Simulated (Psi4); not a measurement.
**CH2F (SMILES [CH2]F): levels of theory compared**

We compute a comparison of 6 runs (UHF-D3(BJ)/6-31G*, UPBE/6-31G*, UB3LYP/6-31G*, U-mPW1PW91/cc-pCVDZ, UMP2/pcseg-1) of CH2F. 

Program for the calculation: Psi4 1.11.

3 further runs of the same task are left out: 3 set aside as unsound or not needed.

## Step 1: The structure to begin with

The species is CH2F (4 atoms), meant as a doublet with charge 0. As SMILES, `[CH2]F`. Geometry: relaxed at PBE0-D4/def2-TZVP.

Bond lengths: C1–F2 1.331 Å, C1–H3 1.082 Å, C1–H4 1.082 Å. Angles: F2–C1–H3 115.1°, F2–C1–H4 115.1°, H3–C1–H4 124.6°.

## Step 2: Energy and one-electron properties at UHF-D3(BJ)/6-31G(d) (density fitting, Cartesian functions, IEF-PCM ethanol) (run 1)

Contents of ch2f.py:

```python
import psi4

psi4.set_memory(1600000000)
psi4.set_num_threads(1)
psi4.core.set_output_file('output.dat', False)

molecule = psi4.geometry("""
0 2
C     -0.030100    -0.057600    -0.131100
F      0.950000     0.694000     0.364600
H     -0.946900     0.472300    -0.352500
H      0.027000    -1.108700     0.119000
units angstrom
symmetry c1
no_reorient
no_com
""")

psi4.set_options({
    'reference': 'uhf',
    'scf_type': 'df',
    'pcm': True,
})
psi4.pcm_helper("""
  Units = Angstrom
  Medium {
    SolverType = IEFPCM
    Solvent = Ethanol
  }
  Cavity {
    Type = GePol
    RadiiSet = UFF
    Scaling = False
    Area = 0.4
    Mode = Implicit
  }
""")

e_tot, wfn = psi4.energy('hf-d3bj2b/6-31G*', return_wfn=True)
psi4.oeprop(wfn, 'QUADRUPOLE', 'LOWDIN_CHARGES', 'MULTIPOLE(3)', 'MULLIKEN_CHARGES', title='HF-D3BJ2B')
print('E =', round(e_tot, 9))
```

Command:

```bash
python ch2f.py
```

output.dat:

```text
[...]
  Running in c1 symmetry.
[...]
  Nuclear repulsion =   32.286144638994458
[...]
  Multiplicity = 2
[...]
  Nalpha       = 9
  Nbeta        = 8
[...]
    Number of basis functions: 34
[...]
   @DF-UHF iter   1:  -138.39156714345611   -6.28517e-01   6.06544e-03 DIIS/ADIIS
[...]
   @DF-UHF iter  10:  -138.41528738298791   -2.95819e-09   3.24179e-07 DIIS
[...]
   @S^2 Observed:                7.604154677E-01
[...]
  @DF-UHF Final Energy:  -138.41528738298791
   => Energetics <=
    Nuclear Repulsion Energy =             32.2861446389944575
    One-Electron Energy =                -255.5608418804492601
    Two-Electron Energy =                  84.8738088376538542
    PCM Polarization Energy =              -0.0036867851171161
    Total Energy =                       -138.4152873829879127
  UHF NO Occupations:
  HONO-2 :    7  A 1.9990672
[...]
 Multipole Moments:
 ------------------------------------------------------------------------------------
     Multipole            Electronic (a.u.)      Nuclear  (a.u.)        Total (a.u.)
 ------------------------------------------------------------------------------------
 L = 1.  Multiply by 2.5417464519 to convert [e a0] to [Debye]
 Dipole X            :        -14.6822958           14.0775148           -0.6047810
 Dipole Y            :        -10.3607286            9.9475183           -0.4132103
 Dipole Z            :         -4.4096222            4.2732377           -0.1363845
 Magnitude           :                                                    0.7450527
 L = 2.  Multiply by 1.3450342976 to convert [e a0^2] to [Debye ang]
 Quadrupole XX       :        -41.2156133           32.2298767           -8.9857367
 Quadrupole XY       :        -20.3863502           19.5228214           -0.8635288
[...]
  Mulliken Charges: (a.u.)
   Center  Symbol    Alpha    Beta     Spin     Total
       1     C     3.58698  2.42417  1.16281 -0.01115
       2     F     4.69139  4.67426  0.01713 -0.36565
       3     H     0.36081  0.45077 -0.08996  0.18841
       4     H     0.36082  0.45079 -0.08997  0.18839
   Total alpha =  9.00000, Total beta =  8.00000, Total charge = -0.00000
  Lowdin Charges: (a.u.)
   Center  Symbol    Alpha    Beta     Spin     Total
       1     C     3.56046  2.53111  1.02935 -0.09156
       2     F     4.65088  4.58924  0.06164 -0.24012
[...]
```

On the terminal:

```text
E = -138.415287383
```

It took 3.3 s on 1 thread of Intel Xeon 6975P-C (Granite Rapids), shared host; peak memory 0.2 GiB.

Atomic charges (e):

```tsv
atom	Löwdin	Mulliken
C1	-0.092	-0.011
F2	-0.240	-0.366
H3	+0.164	+0.188
H4	+0.167	+0.188
```

## Step 3: The charge distribution at UHF-D3(BJ)/6-31G(d) (sfX2C, density fitting, Cartesian functions, IEF-PCM ethanol) (run 2)

Contents of input.inp:

```
memory 1600 MB

molecule geom {
  0 2
  C
  F 1 1.330871
  H 1 1.08182 2 115.06856
  H 1 1.081953 3 124.60302 2 152.99713
  symmetry c1
  no_reorient
  no_com
}

set {
  reference    uhf
  scf_type     df
  relativistic x2c
  pcm          true
}

pcm = {
  Units = Angstrom
  Medium {
    SolverType = IEFPCM
    Solvent = Ethanol
  }
  Cavity {
    Type = GePol
    RadiiSet = UFF
    Scaling = False
    Area = 0.4
    Mode = Implicit
  }
}

e_tot, wfn = energy("hf-d3bj2b/6-31G*", return_wfn=True)
oeprop(wfn, "QUADRUPOLE", "LOWDIN_CHARGES", "MULTIPOLE(3)", "MULLIKEN_CHARGES", title="HF-D3BJ2B")
```

Command:

```bash
psi4 input.inp input.out -n 1
```

input.out:

```text
[...]
  Running in c1 symmetry.
[...]
  Nuclear repulsion =   32.286139159033532
[...]
  Multiplicity = 2
[...]
  Nalpha       = 9
  Nbeta        = 8
[...]
    Number of basis functions: 34
[...]
    WARNING: The X2C and Dirac Hamiltonians have substatially different eigenvalues!
             This is probably caused by the recontraction of the basis set.
[...]
   @DF-UHF iter   1:  -138.48598002600511   -6.29498e-01   6.11142e-03 DIIS/ADIIS
[...]
   @DF-UHF iter  10:  -138.50988646024410   -2.98701e-09   3.26165e-07 DIIS
[...]
   @S^2 Observed:                7.604150517E-01
[...]
  @DF-UHF Final Energy:  -138.50988646024410
   => Energetics <=
    Nuclear Repulsion Energy =             32.2861391590335316
    One-Electron Energy =                -255.6779064454316313
    Two-Electron Energy =                  84.8962806795936160
    PCM Polarization Energy =              -0.0036876606179921
    Total Energy =                       -138.5098864602441040
  UHF NO Occupations:
  HONO-2 :    7  A 1.9990676
[...]
 Multipole Moments:
 ------------------------------------------------------------------------------------
     Multipole            Electronic (a.u.)      Nuclear  (a.u.)        Total (a.u.)
 ------------------------------------------------------------------------------------
 L = 1.  Multiply by 2.5417464519 to convert [e a0] to [Debye]
 Dipole X            :          0.2195080           -0.3675636           -0.1480556
 Dipole Y            :         -0.0472496            0.0792375            0.0319879
 Dipole Z            :          2.0728050           -2.8023245           -0.7295195
 Magnitude           :                                                    0.7450788
 L = 2.  Multiply by 1.3450342976 to convert [e a0^2] to [Debye ang]
 Quadrupole XX       :         -9.3880098            0.5574584           -8.8305515
 Quadrupole XY       :         -1.0299041            1.2947710            0.2648669
[...]
  Mulliken Charges: (a.u.)
   Center  Symbol    Alpha    Beta     Spin     Total
       1     C     3.58509  2.42227  1.16282 -0.00736
       2     F     4.69398  4.67700  0.01698 -0.37098
       3     H     0.36046  0.45036 -0.08989  0.18918
       4     H     0.36047  0.45037 -0.08990  0.18916
   Total alpha =  9.00000, Total beta =  8.00000, Total charge = -0.00000
  Lowdin Charges: (a.u.)
   Center  Symbol    Alpha    Beta     Spin     Total
       1     C     3.56221  2.53222  1.02999 -0.09442
       2     F     4.64781  4.58678  0.06104 -0.23459
[...]
```

Wall time 3.6 s (1 thread of Intel Xeon 6975P-C (Granite Rapids), shared host); peak memory 0.2 GiB.

Atomic charges (e):

```tsv
atom	Löwdin	Mulliken
C1	-0.094	-0.007
F2	-0.235	-0.371
H3	+0.165	+0.189
H4	+0.164	+0.189
```

Runs 3 to 5 aren't shown in full; the table further down has their settings and results.

## Step 4: The energy at UMP2/pcseg-1 (run 6)

Contents of input.inp:

```
memory 1600 mb

molecule geom {
  0 2
  C     -0.030100    -0.057600    -0.131100
  F      0.950000     0.694000     0.364600
  H     -0.946900     0.472300    -0.352500
  H      0.027000    -1.108700     0.119000
  symmetry c1
}

set {
  basis           pcseg-1
  reference       uhf
  puream          true
  e_convergence   1e-09
  d_convergence   1e-08
  scf_type        pk
  num_frozen_docc 2
  mp2_type        conv
  maxiter         200
}

energy_value, wavefunction = energy('mp2', return_wfn=True)
```

Command:

```bash
psi4 -i input.inp -o input.out -n 1
```

input.out:

```text
[...]
  Running in c1 symmetry.
[...]
  Nuclear repulsion =   32.286144638994458
[...]
  Multiplicity = 2
[...]
  Nalpha       = 9
  Nbeta        = 8
[...]
    Number of basis functions: 38
[...]
   @UHF iter   1:  -138.34126058999368   -6.26856e-01   5.46445e-03 DIIS/ADIIS
[...]
   @UHF iter  13:  -138.36660357069982   -1.79057e-12   8.04451e-09 DIIS
[...]
   @S^2 Observed:                7.596009435E-01
[...]
    Orbital Energies [Eh]
    ---------------------
    Alpha Occupied:
       1A    -26.282843     2A    -11.313970     3A     -1.638185
       4A     -0.959060     5A     -0.735231     6A     -0.722784
       7A     -0.701594     8A     -0.560328     9A     -0.386525
    Alpha Virtual:
      10A      0.168272    11A      0.218426    12A      0.278030
      13A      0.560448    14A      0.646031    15A      0.679758
      16A      0.735533    17A      0.852722    18A      0.921097
      19A      1.306931    20A      1.337391    21A      1.439573
      22A      1.615865    23A      1.792472    24A      2.003225
      25A      2.076940    26A      2.106666    27A      2.319181
[...]
  @UHF Final Energy:  -138.36660357069982
   => Energetics <=
    Nuclear Repulsion Energy =             32.2861446389944575
    One-Electron Energy =                -255.3120377273033341
    Two-Electron Energy =                  84.6592895176090394
    Total Energy =                       -138.3666035706998230
  UHF NO Occupations:
  HONO-2 :    7  A 1.9992187
  HONO-1 :    8  A 1.9969360
[...]
 Multipole Moments:
 ------------------------------------------------------------------------------------
     Multipole            Electronic (a.u.)      Nuclear  (a.u.)        Total (a.u.)
 ------------------------------------------------------------------------------------
 L = 1.  Multiply by 2.5417464519 to convert [e a0] to [Debye]
 Dipole X            :          1.6484510           -2.2315006           -0.5830496
 Dipole Y            :          1.1857464           -1.5857399           -0.3999935
 Dipole Z            :          0.5703575           -0.7072731           -0.1369156
 Magnitude           :                                                    0.7201997
[...]
	SCS-MP2 Total Energy (a.u.)        :  -138.66170544713205
	SOS-MP2 Total Energy (a.u.)        :  -138.63595164453980
	SCSN-MP2 Total Energy (a.u.)       :  -138.50258364838700
[...]
	SOS-PI-MP2 Total Energy (a.u.)     :  -138.68084299017980
[...]
	MP2 Total Energy (a.u.)            :  -138.66832170667664
[...]
```

Run time: 1.7 s. Hardware: 1 thread of Intel Xeon 6975P-C (Granite Rapids), shared host; peak memory 0.19 GiB.

## Step 5: The series

```tsv
run	level	task	radii	energy (Eh)	dipole moment (D)	HOMO energy (eV)	LUMO energy (eV)	wall time
1	UHF-D3(BJ)/6-31G* (density fitting, Cartesian functions, IEF-PCM ethanol)	properties	UFF	-138.415287	1.89	-10.30	4.56	3.3 s
2	UHF-D3(BJ)/6-31G* (sfX2C, density fitting, Cartesian functions, IEF-PCM ethanol)	properties	UFF	-138.509886	1.89	-10.30	4.56	3.6 s
3	UPBE/6-31G* (spherical functions)	gradient	–	-138.908229	1.04	-4.24	-1.89	6 s
4	UB3LYP/6-31G* (Cartesian functions)	gradient	–	-139.064083	1.19	-5.61	-1.07	6.3 s
5	U-mPW1PW91/cc-pCVDZ	energy	–	-139.043063	1.26	-6.18	-0.85	3.6 s
6	UMP2/pcseg-1	energy	–	-138.668322	–	-10.52	3.65	1.7 s
```

## Step 6: Summary of results

| quantity | value |
| --- | --- |
| run 6: total energy | -138.66832 Eh |
| run 6: HOMO energy (Hartree–Fock orbitals) (highest over α and β) | -10.52 eV |
| run 6: LUMO energy (Hartree–Fock orbitals) (lowest over α and β) | 3.65 eV |
| run 6: correlation energy (2 core orbitals frozen) | -301.7 mEh |
| run 6: ⟨S²⟩ of the reference determinant | 0.760 |

What this shows: Over runs 1, 2, 3, 4, 5 the dipole moment (its size) runs from 1.04 D (UPBE/6-31G*) to 1.89 D (UHF-D3(BJ)/6-31G*). The two ends differ in method and solvent and Hamiltonian. Totals of different functionals can't be ranked against each other. All runs together took 25 s, the longest 6.3 s.
